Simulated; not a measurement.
Reactions of C$_{3}$H$_{5}$NO (`CC1(O)C=N1`).

Calculated with an electronic-structure code (gas phase, PBE0-D4/def2-TZVP geometries, no zero-point term in ΔE). CBS: MP2 limit from def2 TZ/QZ plus the TZ coupled-cluster correction, frozen cores. This one scheme is used for every species, atoms too. Open shells (•) are unrestricted, without spin–orbit coupling. Spin–orbit coupling would lower the free atoms: a little for C, O. Each species was taken in one conformer, which may not be the lowest.

(1) Order these by ΔE at CCSD(T)/CBS, lowest first. (Best estimate.)
A. `CC1(O)C=N1` + CH₃NH₂ → `CNC1(O)C=N1` + CH₄
B. `CC1(O)C=N1` → `OC1=NCC1`
C. `CC1(O)C=N1` → 3 C• + 5 H• + N• + O•
D. `CC1(O)C=N1` + H₂ → `CC1C=N1` + H₂O
E. `CC1(O)C=N1` + H₂S → `CC1(S)C=N1` + H₂O
F. `CC1(O)C=N1` → `NC1=C(O)C1`
G. `CC1(O)C=N1` → `NC1=COC1`

Largest T1 diagnostic: 0.013, for `NC1=COC1`.

Results:

(1) B (-0.90 eV), D (-0.74 eV), E (-0.13 eV), A (+0.02 eV), G (+0.21 eV), F (+0.80 eV), C (+42.10 eV).

Wall-clock times of runs on species here: PBE0-D4/def2-TZVP vibrational analysis (10 runs), 0.15 s to 3.5 min each. They ran on 2 to 4 threads of various AMD EPYC, Arm Neoverse and Intel Xeon processors (where recorded). Some shared hosts; development build.
